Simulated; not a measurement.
Trigonal Te: smallest direct gap on the k points sampled by level of theory

No measured value is used here.

```
level (code)          value (eV)  cell (Å³/atom)
--------------------  ----------  --------------
LDA                   ?           33.89
PBE+SOC            0.01           33.89
revPBE             0.54           38.23
PBE-D3(BJ)         0.03           32.08
r²SCAN-D4          0.43           34.85
r²SCANh            1.17           37.27
G0W0@PBEsol           ?           33.93
```

Problem. What belongs in the gaps?

Solution. 
- LDA, value (eV): 0.13
- G0W0@PBEsol, value (eV): 0.39

At these levels the smallest gap is indirect and lower: revPBE 0.48, r²SCANh 1.08 eV. Computed values are for a static lattice. Spin–orbit coupling is included only where a level's name says +SOC; with heavier elements it mostly lowers gaps and can invert bands.  revPBE: for a layered or molecular solid the relaxed cell lies over 5 % above the published volume, where the minimum can be shallow. revPBE, r²SCANh: the cell comes from a level without a dispersion term, which matters for the spacing of layers, chains or molecules. Values are at the level's own equilibrium cell; LDA at the measured cell (atoms relaxed with PBEsol); PBE+SOC at the measured cell (atoms relaxed with PBEsol); G0W0@PBEsol at the measured cell. Cutoffs and k meshes differ between the levels. The program's density-functional and Hartree–Fock values are scalar-relativistic unless marked +SOC, with PAW data made under PBE.
